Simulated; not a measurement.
System: chalcopyrite AgGaSe2. Method: PBEsol-D3(BJ) (plane waves, PAW).

Settings: plane-wave cutoff 520 eV, 8×8×8 k mesh, Fermi–Dirac smearing 0.01 eV, no spin polarisation, scalar-relativistic PAW data made under PBE.

Energies at three volumes about the minimum:

```tsv
V (Å³/atom)	E − E_lowest (meV/atom)
23.038	2.03
23.509	0.00
23.979	1.86
```

### Question
Fit a parabola by hand: where is the minimum, and what is the bulk modulus?

### Answer
Slopes: (0.00 − 2.03)/(23.509 − 23.038) = -4.310 and (1.86 − 0.00)/(23.979 − 23.509) = 3.957 meV/Å³. Curvature E″ = 2 × (3.957 − (-4.310))/(23.979 − 23.038) = 17.571 meV/Å⁶. From the middle of the first interval, the slope vanishes at V0 = 23.2735 − (-4.310)/17.571 = 23.519 Å³/atom. B = V0 E″ = 23.519 × 17.571 meV/Å³ × 0.1602 GPa per meV/Å³ = 66.2 GPa. The full Birch–Murnaghan fit to all volumes gives V0 = 23.510 Å³/atom and B0 = 66.0 GPa.

Shape and atoms are relaxed at each volume.

Note: the bulk modulus comes from volumes at which shape and atoms were relaxed.

The program is a code for electronic structure.
